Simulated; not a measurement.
# quartet CH3O: levels of theory compared

Aim: a comparison of 3 runs (UB3LYP/6-31G*, UBLYP/def2-TZVPP) of quartet CH3O. 

The calculation is run with an electronic-structure code.

44 further runs of the same task are left out: 44 set aside as unsound or not needed.

## (1) The structure to begin with

CH3O has 5 atoms, charge 0, and is taken as a quartet. SMILES of the parent species: `[CH2]O`. The coordinates come from a PBE0-D4/def2-TZVP relaxation. This is one conformer, not always the lowest. That shape belongs to the parent species and isn't relaxed for this state.

Bond lengths: C1–O2 1.357 Å, C1–H3 1.080 Å, C1–H4 1.084 Å, O2–H5 0.960 Å. Angles: C1–O2–H5 109.6°, O2–C1–H3 113.9°, O2–C1–H4 119.2°, H3–C1–H4 121.2°.

## (2) The energy at UB3LYP/6-31G(d) (spherical functions) (run 1)

run.yaml reads:

```yaml
crystal:
  periodic: [false, false, false]
  atoms:
    - {symbol: C, position_ang: [-0.327200, -0.313600, 0.020200]}
    - {symbol: O, position_ang: [0.269400, 0.900700, 0.120200]}
    - {symbol: H, position_ang: [-1.375200, -0.266500, -0.236200]}
    - {symbol: H, position_ang: [0.274300, -1.179600, -0.230000]}
    - {symbol: H, position_ang: [1.208500, 0.785300, 0.284400]}
basis:
  gaussian:
    orbitals: 6-31G_st_-spherical.json
accuracy: high
hamiltonian:
  xc: {name: B3LYP}
magnetization:
  spin_polarized: true
  initial_magnetization: 3
output: {orbitals: {seedname: orbitals}}
```

The basis set 6-31G* is read from a file made from the Basis Set Exchange's data (not shown).

Run with:

```console
$ dft run run.yaml --threads 1 --pin off --max-ram 3480MiB --events-out events.jsonl --progress --plain --runs-dir runs
```

The program printed:

```text
Warning: RAYON_NUM_THREADS=1 ignored (pool sized by the plan → 1); use --threads N
Functional definition: B3LYP
  name "B3LYP"
  parameter a0 = 0.2
  parameter ax = 0.72
  parameter ac = 0.81
  exchange = (1 - a0 - ax)*slater_x + ax*b88_x + a0*exact_x
  correlation = (1 - ac)*vwn_rpa_c + ac*lyp_c
737 factors; integrals over basis functions are off by at most 3.0e-9 eV
mean field evaluation 1: about -3119.5265 eV, gradient 1.7e1 eV
mean field evaluation 2: about -3119.4982 eV, gradient 2.0e1 eV
mean field evaluation 4: about -3121.0800 eV, gradient 2.9e0 eV
mean field evaluation 8: about -3121.3519 eV, gradient 5.4e-1 eV
mean field evaluation 16: about -3121.3939 eV, gradient 3.0e-2 eV
mean field evaluation 32: about -3121.3940 eV, gradient 3.2e-7 eV
mean field -3121.39397418 eV, -114.7091127943 hartree, gradient 4.0e-8 eV, S^2 3.754353; 2 other end points of the search recorded, 0 dependent functions left out
reference -3121.39400150 eV, -114.7091137983 hartree; 10, 7 occupied and 24, 27 virtual orbitals, 737 factors
Total energy: -3121.39400150 eV, -114.7091137983 hartree
```

Wall time 4.2 s (1 thread of Arm Neoverse V1, shared host); peak memory 0.12 GiB.

## (3) A single-point energy at UB3LYP/6-31G(d) (Cartesian functions) (run 2)

run.yaml reads:

```yaml
crystal:
  periodic: [false, false, false]
  atoms:
    - symbol: C
      position_ang: [-0.327200, -0.313600, 0.020200]
    - symbol: O
      position_ang: [0.269400, 0.900700, 0.120200]
    - symbol: H
      position_ang: [-1.375200, -0.266500, -0.236200]
    - symbol: H
      position_ang: [0.274300, -1.179600, -0.230000]
    - symbol: H
      position_ang: [1.208500, 0.785300, 0.284400]
basis:
  gaussian: {orbitals: "6-31G*"}
accuracy: high
magnetization: {spin_polarized: true, initial_magnetization: 3}
output: {orbitals: {seedname: orbitals}}
hamiltonian: {xc: {name: B3LYP}}
```

Run with:

```console
$ dft run run.yaml --threads 1 --pin off --max-ram 3480MiB --events-out events.jsonl --progress --plain --runs-dir runs
```

The program printed (excerpt; [...] marks lines left out):

```text
Warning: RAYON_NUM_THREADS=1 ignored (pool sized by the plan → 1); use --threads N
[... 7 set-up lines as earlier in the session ...]
749 factors; integrals over basis functions are off by at most 3.0e-9 eV
mean field evaluation 1: about -3119.6472 eV, gradient 1.7e1 eV
mean field evaluation 2: about -3119.6177 eV, gradient 2.0e1 eV
mean field evaluation 4: about -3121.2120 eV, gradient 2.9e0 eV
mean field evaluation 8: about -3121.4436 eV, gradient 5.6e-1 eV
mean field evaluation 16: about -3121.4849 eV, gradient 1.8e-2 eV
mean field evaluation 32: about -3121.4850 eV, gradient 2.7e-7 eV
mean field -3121.48496838 eV, -114.7124567693 hartree, gradient 3.7e-8 eV, S^2 3.754372; 2 other end points of the search recorded, 0 dependent functions left out
reference -3121.48499576 eV, -114.7124577756 hartree; 10, 7 occupied and 26, 29 virtual orbitals, 749 factors
Total energy: -3121.48499576 eV, -114.7124577756 hartree
```

It took 4.5 s on 1 thread of Arm Neoverse V1, shared host; peak memory 0.12 GiB.

## (4) The energy at UBLYP/def2-TZVPP (run 3)

molecule.yaml reads:

```yaml
crystal:
  periodic: [false, false, false]
  atoms:
    - {symbol: C, position_ang: [-0.327200, -0.313600, 0.020200]}
    - {symbol: O, position_ang: [0.269400, 0.900700, 0.120200]}
    - {symbol: H, position_ang: [-1.375200, -0.266500, -0.236200]}
    - {symbol: H, position_ang: [0.274300, -1.179600, -0.230000]}
    - {symbol: H, position_ang: [1.208500, 0.785300, 0.284400]}
basis:
  gaussian:
    orbitals: def2-TZVPP
magnetization:
  spin_polarized: true
  initial_magnetization: 3
hamiltonian:
  xc: {name: BLYP}
accuracy: high
output: {orbitals: {seedname: orbitals}}
```

Run with:

```console
$ dft run molecule.yaml --threads 1 --pin off --max-ram 3480MiB --events-out events.jsonl --progress --plain --runs-dir runs
```

The program printed:

```text
Warning: RAYON_NUM_THREADS=1 ignored (pool sized by the plan → 1); use --threads N
Functional definition: BLYP
  name "BLYP"
  parameter beta = 0.0042
  parameter a = 0.04918
  parameter b = 0.132
  parameter c = 0.2533
  parameter d = 0.349
  exchange = b88_x(beta = beta)
  correlation = lyp_c(a = a, b = b, c = c, d = d)
1789 factors; integrals over basis functions are off by at most 3.7e-9 eV
mean field evaluation 1: about -3118.7199 eV, gradient 3.0e1 eV
mean field evaluation 2: about -3114.8504 eV, gradient 3.9e1 eV
mean field evaluation 4: about -3122.4512 eV, gradient 1.2e1 eV
mean field evaluation 8: about -3123.0268 eV, gradient 1.1e-1 eV
mean field evaluation 16: about -3123.0268 eV, gradient 5.7e-4 eV
mean field evaluation 32: about -3122.8865 eV, gradient 1.6e0 eV
mean field -3123.02684976 eV, -114.7691198651 hartree, gradient 3.4e-8 eV, S^2 3.753503; 5 other end points of the search recorded, 0 dependent functions left out
reference -3123.02689407 eV, -114.7691214935 hartree; 10, 7 occupied and 94, 97 virtual orbitals, 1789 factors
Total energy: -3123.02689407 eV, -114.7691214935 hartree
```

It took 7.5 s on 1 thread of Arm Neoverse V1, shared host; peak memory 0.26 GiB.

## (5) Overview of the runs

| run | level | Cartesian functions | energy (Eh) | HOMO energy (eV) | ⟨S²⟩ | wall time |
| --- | --- | --- | --- | --- | --- | --- |
| 1 | UB3LYP/6-31G* (spherical functions) | no | -114.709114 | -0.51 | 3.754 | 4.2 s |
| 2 | UB3LYP/6-31G* (Cartesian functions) | yes | -114.712458 | -0.56 | 3.754 | 4.5 s |
| 3 | UBLYP/def2-TZVPP | no | -114.769121 | -0.97 | 3.754 | 7.5 s |

## (6) Summary of results

```
                                 quantity          value
                      run 3: total energy  -114.76912 Eh
run 3: HOMO energy (highest over α and β)       -0.97 eV
                              run 3: ⟨S²⟩          3.754
```

In words: Totals of different functionals can't be ranked against each other. All runs together took 16 s, the longest 7.5 s.
